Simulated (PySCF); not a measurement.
**Calculated NMR parameters of Trifluoroethylene**

- Formula: C2HF3
- SMILES: FC=C(F)F
- Point group of the computed structure: Cs
- Degrees of unsaturation: 1
- Carbon signals: 2
- Proton signals: 1

Molfile (atoms numbered from 1):
```
C2HF3
     RDKit          3D

  6  5  0  0  0  0  0  0  0  0999 V2000
   -0.3257    0.5416   -1.6551 F   0  0  0  0  0  0  0  0  0  0  0  0
   -0.0229   -0.2743   -0.6462 C   0  0  0  0  0  0  0  0  0  0  0  0
    0.0440    0.1790    0.5919 C   0  0  0  0  0  0  0  0  0  0  0  0
   -0.1687    1.4176    0.9529 F   0  0  0  0  0  0  0  0  0  0  0  0
    0.3394   -0.5862    1.6164 F   0  0  0  0  0  0  0  0  0  0  0  0
    0.1598   -1.3071   -0.9019 H   0  0  0  0  0  0  0  0  0  0  0  0
  1  2  1  0
  2  3  2  3
  3  4  1  0
  3  5  1  0
  2  6  1  0
M  END
```

Relativity neglected, single conformer, no solvent model. Coordinates at the PBE0-D3(BJ)/def2-TZVP level; B97-2/pcSseg-2 with gauge-including orbitals; PySCF.

Chemical shifts δ = σref − σ; TMS for 1H (31.64 ppm) and 13C (185.38 ppm); 19F (175.98 ppm) against CFCl3, all at this level.

| carbon | δC, type | δH (multiplicity) | HMBC from (2–3 bonds) | span of the C tensor (ppm) |
| --- | --- | --- | --- | --- |
| C2 | 126.3, CH | 6.71 (m) | – | 88 |
| C3 | 169.0, C | – | H6 | 113 |

Other nuclei:
```tsv
atoms	nucleus	environment	δ (ppm)	σ (ppm)
F4	19F	vinylic fluorine	-100.1	276.1
F5	19F	vinylic fluorine	-129.8	305.7
F1	19F	vinylic fluorine	-213.3	389.3
```

Carbon types of the structure: 1 × C, 1 × CH, which accounts for all hydrogens. δC 169.0: fully substituted alkene carbon. δC 126.3: alkene CH; as expected for a trigonal carbon in a double bond. δH 6.71: hydrogen on an alkene CH; olefinic region.

Splittings by 19F in the carbon and heteronuclear signals aren't shown, as no couplings were computed. Shifts are as computed. Against solution values, carbons near 30 ppm lie about +3 ppm off and those near 130 ppm about +7 ppm. Of 1211 compounds with measured shifts, 218 miss one by over three times the rms of a fit or turn the order of signals round; such compounds aren't used in these exercises. Unscaled 19F shifts against computed CFCl3 carry errors that often reach 10 to 50 ppm.

Timing: the B97-2/pcSseg-2 NMR shielding run behind this (6 atoms in its input) took 10 s of wall time on one thread of Intel Xeon 6975P-C, with a peak memory of 0.77 GiB. The host was shared with other jobs.
